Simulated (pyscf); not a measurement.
## Routes from `[CH3][In]` [singlet] + `[H][H]`

Candidate steps break at most two bonds and form at most two. Each was searched with GFN2-xTB (tblite) first. Optimised with ωB97X-D3(BJ)/def2-SVP in PySCF. Energies: ωB97M-D3(BJ)/def2-TZVP, kcal/mol, from the separated reactants, singlet surface; ΔG‡ with ideal gas, 1 atm, RRHO with modes under 100 cm⁻¹ raised to 100, one conformer, R ln 2 for chiral ones without a mode under 150 cm⁻¹.

```tsv
products	type	ΔE‡	ΔE	ΔG‡ 298 K	ΔG‡ 900 K	ν‡ (cm⁻¹)
InH [singlet] + CH₄	four-centre exchange	25.6	-11.1	32.9	48.4	1483i
H₃C–InH₂	insertion	54.7	-2.5	61.2	76.4	1445i
H₃C–In [singlet] + H₂	four-centre exchange	113.3	0.0	119.4	136.2	2291i
```

Plain bond fissions and candidates not yet searched are not listed, and one of them may be faster. Each barrier is that of the saddle found; lower ones may exist. Elements past Kr carry the def2 core potentials, without spin-orbit coupling.
